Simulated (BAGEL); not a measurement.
**C3H7N (N-methylethenamine): PBE0/cc-pVDZ (density fitting with qzvpp-jkfit)**

Aim: the energy change on altering one bond length of C3H7N (N-methylethenamine) at PBE0/cc-pVDZ (density fitting with qzvpp-jkfit), from 2 runs. 

The calculation is run with BAGEL 1.2.2.

**1. The system as given**

C3H7N: 11 atoms, total charge 0, spin state singlet. SMILES: `C=CNC`. Geometry: relaxed at PBE0-D4/def2-TZVP. This is one conformer, not always the lowest.

Bond lengths: C1–C2 1.334 Å, C2–N3 1.375 Å, N3–C4 1.442 Å, C1–H5 1.085 Å, C1–H6 1.081 Å, C2–H7 1.088 Å, N3–H8 1.009 Å, C4–H9 1.099 Å, C4–H10 1.092 Å, C4–H11 1.091 Å. Some angles: C1–C2–N3 127.0°, C2–N3–C4 119.3°, C1–C2–H7 119.8°, N3–C2–H7 113.2°, C2–C1–H5 122.1°, C2–C1–H6 120.2°, C2–N3–H8 114.2°, C4–N3–H8 114.4°, N3–C4–H9 113.8°, N3–C4–H10 109.3°.

**2. The energy at PBE0/cc-pVDZ (density fitting with qzvpp-jkfit)**

dft.json

```json
{ "bagel": [

{
  "title": "molecule",
  "basis": "cc-pvdz.json",
  "df_basis": "qzvpp-jkfit",
  "angstrom": true,
  "geometry": [
    { "atom": "C", "xyz": [      -1.283200,       1.433700,      -0.497200 ] },
    { "atom": "C", "xyz": [      -0.319500,       0.749300,       0.121900 ] },
    { "atom": "N", "xyz": [      -0.184000,      -0.617900,       0.181600 ] },
    { "atom": "C", "xyz": [       1.132200,      -1.190300,       0.320400 ] },
    { "atom": "H", "xyz": [      -2.054400,       0.942400,      -1.080700 ] },
    { "atom": "H", "xyz": [      -1.330100,       2.509400,      -0.406800 ] },
    { "atom": "H", "xyz": [       0.440100,       1.279900,       0.691900 ] },
    { "atom": "H", "xyz": [      -0.794000,      -1.121200,      -0.444300 ] },
    { "atom": "H", "xyz": [       1.758800,      -1.084500,      -0.576700 ] },
    { "atom": "H", "xyz": [       1.650800,      -0.705900,       1.150900 ] },
    { "atom": "H", "xyz": [       1.048800,      -2.251600,       0.559800 ] }
  ]
},

{
  "title": "ks",
  "xc_func": "pbe0",
  "charge": 0
},

{
  "title": "print",
  "file": "orbitals.molden",
  "orbitals": true
}

]}
```

The basis set cc-pVDZ is read from a file made from the Basis Set Exchange's data (not shown).

Command:

```console
$ BAGEL_NUM_THREADS=1 BAGEL dft.json > dft.out
```

What it wrote:

```text
* using 1 threads per process

  ===============================================================
  ===============================================================

  *** Geometry ***

  { "atom" : "C", "xyz" : [     -2.424897,      2.709300,     -0.939572 ] },
  { "atom" : "C", "xyz" : [     -0.603767,      1.415972,      0.230358 ] },
  { "atom" : "N", "xyz" : [     -0.347710,     -1.167662,      0.343174 ] },
  { "atom" : "C", "xyz" : [      2.139548,     -2.249341,      0.605468 ] },
  { "atom" : "H", "xyz" : [     -3.882253,      1.780878,     -2.042227 ] },
  { "atom" : "H", "xyz" : [     -2.513525,      4.742079,     -0.768741 ] },
  { "atom" : "H", "xyz" : [      0.831668,      2.418660,      1.307502 ] },
  { "atom" : "H", "xyz" : [     -1.500443,     -2.118761,     -0.839605 ] },
  { "atom" : "H", "xyz" : [      3.323650,     -2.049408,     -1.089805 ] },
  { "atom" : "H", "xyz" : [      3.119560,     -1.333958,      2.174886 ] },
  { "atom" : "H", "xyz" : [      1.981945,     -4.254907,      1.057869 ] },

  Number of auxiliary basis functions:      428

  Since a DF basis is specified, we compute 2- and 3-index integrals:
    o Being stored without compression. Storage requirement is 0.028 GB

  Number of basis functions:       91
  Number of electrons      :       32

    * METHOD: MOLECULE                             0.15

  *** Kohn-Sham DFT ***

    * Removing 20543 points whose weight is below 1.00e-10
    * Grid points: 143423

  === Nuclear Repulsion ===
   119.8291160154

       - DIIS with orbital gradients will be used.

  === KS iteration (pbe0 / cc-pvdz.json) ===
      0       -139.72541393          0.10965275           0.40
      1       -130.01549555          0.16881207           0.35
      2       -136.45598051          0.16728765           0.35
      3       -168.80089692          0.08582089           0.35
      4       -172.40109236          0.03576901           0.35
      5       -172.87324678          0.01774107           0.34
      6       -173.01749572          0.00710840           0.35
      7       -173.03954349          0.00403072           0.35
      8       -173.04822456          0.00076745           0.35
      9       -173.04847853          0.00013161           0.35
     10       -173.04848598          0.00005677           0.35
     11       -173.04848766          0.00001370           0.35
     12       -173.04848774          0.00000642           0.36
     13       -173.04848775          0.00000377           0.35
     14       -173.04848776          0.00000159           0.35
     15       -173.04848776          0.00000049           0.35
     16       -173.04848776          0.00000009           0.35
     17       -173.04848776          0.00000002           0.35
     18       -173.04848776          0.00000001           0.35
     19       -173.04848776          0.00000001           0.35
    * SCF iteration converged.

    * Permanent dipole moment:
           (   -0.374983,     0.502945,     0.081146) a.u.

    * METHOD: KS                                   7.85

    * METHOD: PRINT                                0.01

  ===============================================================
```

Run time: 8.4 s. Hardware: 1 thread of Intel Xeon 6975P-C (Granite Rapids), shared host; peak memory 0.57 GiB.

**3. The distorted shape**

input.json

```json
{ "bagel": [

{
  "title": "molecule",
  "basis": "cc-pvdz.json",
  "df_basis": "qzvpp-jkfit",
  "angstrom": true,
  "geometry": [
    { "atom": "C", "xyz": [      -0.897576,       1.679365,      -0.205432 ] },
    { "atom": "C", "xyz": [       0.066124,       0.994965,       0.413668 ] },
    { "atom": "N", "xyz": [       0.201624,      -0.372235,       0.473368 ] },
    { "atom": "C", "xyz": [       1.517824,      -0.944635,       0.612168 ] },
    { "atom": "H", "xyz": [      -2.054400,       0.942400,      -1.080700 ] },
    { "atom": "H", "xyz": [      -0.944476,       2.755065,      -0.115032 ] },
    { "atom": "H", "xyz": [       0.825724,       1.525565,       0.983668 ] },
    { "atom": "H", "xyz": [      -0.408376,      -0.875535,      -0.152532 ] },
    { "atom": "H", "xyz": [       2.144424,      -0.838835,      -0.284932 ] },
    { "atom": "H", "xyz": [       2.036424,      -0.460235,       1.442668 ] },
    { "atom": "H", "xyz": [       1.434424,      -2.005935,       0.851568 ] }
  ]
},

{
  "title": "ks",
  "xc_func": "pbe0"
},

{
  "title": "print",
  "file": "orbitals.molden",
  "orbitals": true
}

]}
```

The basis set cc-pVDZ is read from a file made from the Basis Set Exchange's data (not shown).

Command:

```console
$ BAGEL_NUM_THREADS=1 BAGEL input.json > input.out
```

What it wrote:

```text
* using 1 threads per process

  ===============================================================
  ===============================================================

  *** Geometry ***

  { "atom" : "C", "xyz" : [     -1.696173,      3.173540,     -0.388210 ] },
  { "atom" : "C", "xyz" : [      0.124956,      1.880211,      0.781719 ] },
  { "atom" : "N", "xyz" : [      0.381014,     -0.703422,      0.894536 ] },
  { "atom" : "C", "xyz" : [      2.868272,     -1.785101,      1.156830 ] },
  { "atom" : "H", "xyz" : [     -3.882253,      1.780878,     -2.042227 ] },
  { "atom" : "H", "xyz" : [     -1.784801,      5.206318,     -0.217379 ] },
  { "atom" : "H", "xyz" : [      1.560392,      2.882900,      1.858863 ] },
  { "atom" : "H", "xyz" : [     -0.771719,     -1.654521,     -0.288244 ] },
  { "atom" : "H", "xyz" : [      4.052374,     -1.585168,     -0.538443 ] },
  { "atom" : "H", "xyz" : [      3.848284,     -0.869718,      2.726247 ] },
  { "atom" : "H", "xyz" : [      2.710669,     -3.790668,      1.609230 ] },

  Number of auxiliary basis functions:      428

  Since a DF basis is specified, we compute 2- and 3-index integrals:
    o Being stored without compression. Storage requirement is 0.028 GB

  Number of basis functions:       91
  Number of electrons      :       32

    * METHOD: MOLECULE                             0.15

  *** Kohn-Sham DFT ***

    * Removing 19958 points whose weight is below 1.00e-10
    * Grid points: 144008

  === Nuclear Repulsion ===
   118.2810385946

       - DIIS with orbital gradients will be used.

  === KS iteration (pbe0 / cc-pvdz.json) ===
      0       -139.96731652          0.10866397           0.39
      1       -128.15513876          0.16918921           0.40
      2       -137.44391096          0.16404907           0.36
      3       -167.96456612          0.08719831           0.36
      4       -171.97839629          0.04430779           0.35
      5       -172.85552534          0.01407968           0.36
      6       -172.94550712          0.00642016           0.35
      7       -172.95645084          0.00483336           0.35
      8       -172.97106833          0.00085189           0.35
      9       -172.97142416          0.00028985           0.35
     10       -172.97146976          0.00010475           0.35
     11       -172.97147528          0.00002737           0.35
     12       -172.97147569          0.00000610           0.34
     13       -172.97147570          0.00000377           0.35
     14       -172.97147571          0.00000140           0.36
     15       -172.97147571          0.00000059           0.36
     16       -172.97147571          0.00000021           0.36
     17       -172.97147571          0.00000013           0.36
     18       -172.97147571          0.00000004           0.40
     19       -172.97147571          0.00000001           0.37
     20       -172.97147571          0.00000000           0.35
    * SCF iteration converged.

    * Permanent dipole moment:
           (   -0.537032,     0.433304,    -0.038567) a.u.

    * METHOD: KS                                   8.35

    * METHOD: PRINT                                0.01

  ===============================================================
```

It took 8.7 s on 1 thread of Intel Xeon 6975P-C (Granite Rapids), shared host; peak memory 0.57 GiB.

**4. What came out**

Level: PBE0/cc-pVDZ (density fitting with qzvpp-jkfit).

```
                                                         quantity          value
                                        first shape: total energy  -173.04849 Eh
                                       first shape: dipole moment         1.61 D
                                         first shape: HOMO energy       -5.54 eV
                                         first shape: LUMO energy        1.40 eV
                                       first shape: HOMO–LUMO gap        6.93 eV
                                    distorted shape: total energy  -172.97148 Eh
                                   distorted shape: dipole moment         1.76 D
                                     distorted shape: HOMO energy       -5.66 eV
                                     distorted shape: LUMO energy        0.22 eV
                                   distorted shape: HOMO–LUMO gap        5.88 eV
energy change with the C1–H5 bond stretched from 1.085 to 1.627 Å       2.096 eV
```

What this shows: With the C1–H5 bond stretched from 1.085 to 1.627 Å the energy rises by 2.10 eV (202 kJ/mol). The first shape isn't relaxed at this level, so the change isn't measured from a minimum.
